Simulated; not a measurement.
Isomers of C3H4O, relaxed with PBE0-D4/def2-TZVP; electronic energies, one conformer each and not always the lowest. Functionals use def2-TZVPP; CBS adds triple-zeta CCSD(T) − MP2 to the MP2 limit of def2-TZVPP and def2-QZVPP.

Question: Order them by energy at frozen-core CCSD(T)/CBS, lowest first. (An estimate is asked.)
A. `CC=C=O`
B. `C#COC`
C. `O=C1CC1`
D. `C#CCO`
E. `OC1C=C1`
F. `C=C=CO`
G. `CC1=CO1`

Answer: A (0.0 kcal/mol), C (20.2 kcal/mol), F (23.6 kcal/mol), D (26.3 kcal/mol), E (40.2 kcal/mol), B (41.9 kcal/mol), G (66.2 kcal/mol).

Question: How do HF/CBS(def2), MP2/CBS(def2), B3LYP, B3LYP-D4 place them (kcal/mol, against `CC=C=O`)? (An estimate is asked.)

Answer: Computed: 
| isomer | HF/CBS(def2) | MP2/CBS(def2) | B3LYP | B3LYP-D4 |
| --- | --- | --- | --- | --- |
| `CC1=CO1` | 74.5 | 71.6 | 68.0 | 67.8 |
| `C#COC` | 41.8 | 42.3 | 44.3 | 44.3 |
| `O=C1CC1` | 22.8 | 20.4 | 22.2 | 22.1 |
| `OC1C=C1` | 46.2 | 39.7 | 45.8 | 45.6 |
| `C#CCO` | 28.6 | 26.2 | 31.7 | 31.7 |
| `C=C=CO` | 27.1 | 26.4 | 24.7 | 24.7 |

B3LYP here is the variant with VWN-RPA as its local correlation; programs differ in this.

Wall-clock times of runs on species here (8 atoms): PBE0-D4/def2-TZVPP single point (7 runs), 1.1 to 3.8 s each; PBE0-D4/def2-TZVP vibrational analysis (6 runs), 39 s to 1.7 min each. They ran on 2 to 4 threads of various Arm Neoverse and Intel Xeon processors (where recorded). Some hosts were shared with other jobs. The program was a development build.
